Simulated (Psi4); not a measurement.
# C2H2F2 (SMILES F/C=C\F): MP2/aug-cc-pV(D+d)Z (density fitting, density fitting for correlation)

Aim: the vertical ionisation energy of C2H2F2 at MP2/aug-cc-pV(D+d)Z (density fitting, density fitting for correlation), from 2 runs. 

The calculation is run with Psi4 1.11.

3 further runs of the same task are left out: 1 that didn't finish, 2 set aside as unsound or not needed.

## 1. The molecule

C2H2F2: 6 atoms, total charge 0, spin state singlet. As SMILES, `F/C=C\F`. The coordinates come from a GFN2-xTB relaxation.

Bond lengths: F1–C2 1.335 Å, C2–C3 1.321 Å, C3–F4 1.335 Å, C2–H5 1.079 Å, C3–H6 1.078 Å. Angles: F1–C2–C3 123.7°, C2–C3–F4 123.7°, F1–C2–H5 113.2°, C3–C2–H5 123.0°, C2–C3–H6 123.2°, F4–C3–H6 113.1°.

## 2. The energy at MP2/aug-cc-pV(D+d)Z (density fitting, density fitting for correlation)

The input, input.json:

```json
{
 "schema_name": "qcschema_input",
 "schema_version": 1,
 "molecule": {
  "schema_name": "qcschema_molecule",
  "schema_version": 2,
  "symbols": ["F", "C", "C", "F", "H", "H"],
  "geometry": [0.36350772, -1.58049134, -2.87397108, 0.76573592, 0.05155173, -0.99344792, -0.61867744, 0.14439397, 1.08169813, -2.57488413, -1.38533932, 1.52876954, 2.34259899, 1.298582, -1.3337309, -0.27829997, 1.47130297, 2.59068224],
  "molecular_charge": 0,
  "molecular_multiplicity": 1
 },
 "driver": "energy",
 "model": {
  "method": "mp2",
  "basis": "aug-cc-pV(D+d)Z"
 },
 "keywords": {
  "scf_type": "df",
  "mp2_type": "df"
 }
}
```

The run is started by

```console
$ psi4 --qcschema input.json -n 1 --memory 1600MB
```

stdout, shortened:

```text
[...]
  Running in c1 symmetry.
[...]
  Nuclear repulsion =  113.607617739360023
[...]
  Multiplicity = 1
[...]
  Nalpha       = 16
  Nbeta        = 16
[...]
    Number of basis functions: 110
[...]
   @DF-RHF iter   1:  -275.71460164774396   -7.09609e-01   2.72838e-03 DIIS/ADIIS
[...]
   @DF-RHF iter  11:  -275.76231353035246   -1.25056e-12   4.76324e-09 DIIS
[...]
    Orbital Energies [Eh]
    ---------------------
    Doubly Occupied:
       1A    -26.336723     2A    -26.336459     3A    -11.346375
       4A    -11.344604     5A     -1.653822     6A     -1.641692
       7A     -1.072047     8A     -0.866335     9A     -0.781965
      10A     -0.759910    11A     -0.717633    12A     -0.704664
      13A     -0.691938    14A     -0.617988    15A     -0.581577
      16A     -0.392622
[...]
  @DF-RHF Final Energy:  -275.76231353035246
   => Energetics <=
    Nuclear Repulsion Energy =            113.6076177393600233
    One-Electron Energy =                -607.0471561884901348
    Two-Electron Energy =                 217.6772249187776538
    Total Energy =                       -275.7623135303524577
[...]
 Multipole Moments:
 ------------------------------------------------------------------------------------
     Multipole            Electronic (a.u.)      Nuclear  (a.u.)        Total (a.u.)
 ------------------------------------------------------------------------------------
 L = 1.  Multiply by 2.5417464519 to convert [e a0] to [Debye]
 Dipole X            :         -1.5404096            2.1242819            0.5838723
 Dipole Y            :         -2.0672315            2.8496707            0.7824392
 Dipole Z            :         -0.9387793            1.2928243            0.3540449
 Magnitude           :                                                    1.0384921
[...]
```

The result, in JSON:

```text
{
 "driver": "energy",
 "model": {
  "method": "mp2",
  "basis": "aug-cc-pV(D+d)Z"
 },
 "success": true,
 "return_result": -276.4452988675665,
 "properties": {
  "calcinfo_nbasis": 110,
  "calcinfo_nmo": 110,
  "calcinfo_nalpha": 16,
  "calcinfo_nbeta": 16,
  "calcinfo_natom": 6,
  "nuclear_repulsion_energy": 113.60761773936002,
  "return_energy": -276.4452988675665,
  "scf_one_electron_energy": -607.0471561884901,
  "scf_two_electron_energy": 217.67722491877765,
  "scf_dipole_moment": [0.5838723032466775, 0.7824392342267319, 0.35404493380138247],
  "scf_total_energy": -275.76231353035246,
  "scf_iterations": 11,
  "mp2_same_spin_correlation_energy": -0.18101295817528915,
  "mp2_opposite_spin_correlation_energy": -0.501972379038762,
  "mp2_singles_energy": -1.0716620562592915e-24,
  "mp2_doubles_energy": -0.6829853372140512,
  "mp2_correlation_energy": -0.6829853372140512,
  "mp2_total_energy": -276.4452988675665
 }
}
```

Wall time 3.6 s (1 thread of AMD EPYC 7R43 (Zen 3), shared host); peak memory 0.23 GiB.

## 3. The doublet cation at the same level

The input, input.json:

```json
{
  "schema_name": "qcschema_input",
  "schema_version": 1,
  "molecule": {
    "schema_name": "qcschema_molecule",
    "schema_version": 2,
    "symbols": ["F", "C", "C", "F", "H", "H"],
    "geometry": [0.36350772, -1.58049134, -2.87397108, 0.76573592, 0.05155173, -0.99344792, -0.61867744, 0.14439397, 1.08169813, -2.57488413, -1.38533932, 1.52876954, 2.34259899, 1.298582, -1.3337309, -0.27829997, 1.47130297, 2.59068224],
    "molecular_charge": 1,
    "molecular_multiplicity": 2
  },
  "driver": "energy",
  "model": {
    "method": "mp2",
    "basis": "aug-cc-pV(D+d)Z"
  },
  "keywords": {
    "reference": "uhf",
    "scf_type": "df",
    "mp2_type": "df"
  }
}
```

The run is started by

```console
$ psi4 --qcschema input.json -n 1 --memory 1600MB
```

stdout, shortened:

```text
[...]
  Running in c1 symmetry.
[...]
  Nuclear repulsion =  113.607617739360023
[...]
  Multiplicity = 2
[...]
  Nalpha       = 16
  Nbeta        = 15
[...]
    Number of basis functions: 110
[...]
   @DF-UHF iter   1:  -275.34267560264186   -3.37683e-01   3.08300e-03 DIIS/ADIIS
[...]
   @DF-UHF iter  14:  -275.41533607361669   -4.77485e-12   6.96849e-09 DIIS
[...]
   @S^2 Observed:                7.558667698E-01
[...]
    Orbital Energies [Eh]
    ---------------------
    Alpha Occupied:
       1A    -26.633273     2A    -26.633001     3A    -11.704694
       4A    -11.702812     5A     -1.944000     6A     -1.929351
       7A     -1.437368     8A     -1.163807     9A     -1.084487
      10A     -1.055215    11A     -1.020410    12A     -0.987744
      13A     -0.981300    14A     -0.909294    15A     -0.883082
      16A     -0.756021
    Alpha Virtual:
      17A     -0.165984    18A     -0.122653    19A     -0.093254
      20A     -0.082016    21A     -0.070769    22A     -0.041088
      23A     -0.030650    24A     -0.013802    25A     -0.012326
[...]
  @DF-UHF Final Energy:  -275.41533607361669
   => Energetics <=
    Nuclear Repulsion Energy =            113.6076177393600233
    One-Electron Energy =                -597.4486077718092929
    Two-Electron Energy =                 208.4256539588325836
    Total Energy =                       -275.4153360736166860
  UHF NO Occupations:
  HONO-2 :   14  A 1.9993821
  HONO-1 :   15  A 1.9989753
[...]
 Multipole Moments:
 ------------------------------------------------------------------------------------
     Multipole            Electronic (a.u.)      Nuclear  (a.u.)        Total (a.u.)
 ------------------------------------------------------------------------------------
 L = 1.  Multiply by 2.5417464519 to convert [e a0] to [Debye]
 Dipole X            :         -0.9636429            2.1242819            1.1606390
 Dipole Y            :         -1.2939741            2.8496707            1.5556966
 Dipole Z            :         -0.5880658            1.2928243            0.7047585
 Magnitude           :                                                    2.0649357
[...]
```

The result, in JSON:

```text
{
 "driver": "energy",
 "model": {
  "method": "mp2",
  "basis": "aug-cc-pV(D+d)Z"
 },
 "success": true,
 "return_result": -276.0597100287048,
 "properties": {
  "calcinfo_nbasis": 110,
  "calcinfo_nmo": 110,
  "calcinfo_nalpha": 16,
  "calcinfo_nbeta": 15,
  "calcinfo_natom": 6,
  "nuclear_repulsion_energy": 113.60761773936002,
  "return_energy": -276.0597100287048,
  "scf_one_electron_energy": -597.4486077718093,
  "scf_two_electron_energy": 208.42565395883258,
  "scf_dipole_moment": [1.1606390432729035, 1.555696644714468, 0.7047584524102162],
  "scf_total_energy": -275.4153360736167,
  "scf_iterations": 14,
  "mp2_same_spin_correlation_energy": -0.17224591922254787,
  "mp2_opposite_spin_correlation_energy": -0.47212803586552526,
  "mp2_singles_energy": -1.1076799363148512e-24,
  "mp2_doubles_energy": -0.6443739550880732,
  "mp2_correlation_energy": -0.6443739550880732,
  "mp2_total_energy": -276.0597100287048
 }
}
```

It took 4.5 s on 1 thread of AMD EPYC 7R43 (Zen 3), shared host; peak memory 0.23 GiB.

## 4. Summary of results

Level: MP2/aug-cc-pV(D+d)Z (density fitting, density fitting for correlation).

| quantity | value |
| --- | --- |
| singlet C2H2F2: total energy | -276.44530 Eh |
| singlet C2H2F2: HOMO energy (Hartree–Fock orbitals) | -10.68 eV |
| singlet C2H2F2: LUMO energy (Hartree–Fock orbitals) | 0.88 eV |
| singlet C2H2F2: HOMO–LUMO gap (Hartree–Fock orbitals) | 11.57 eV |
| singlet C2H2F2: correlation energy | -683.0 mEh |
| doublet cation: total energy | -276.05971 Eh |
| doublet cation: HOMO energy (Hartree–Fock orbitals) (highest over α and β) | -20.57 eV |
| doublet cation: LUMO energy (Hartree–Fock orbitals) (lowest over α and β) | -8.30 eV |
| doublet cation: correlation energy | -644.4 mEh |
| doublet cation: ⟨S²⟩ of the reference determinant | 0.756 |
| vertical ionisation energy (to the doublet cation) | 10.492 eV |

What this shows: Removing an electron at fixed nuclei costs 10.49 eV (242 kcal/mol).
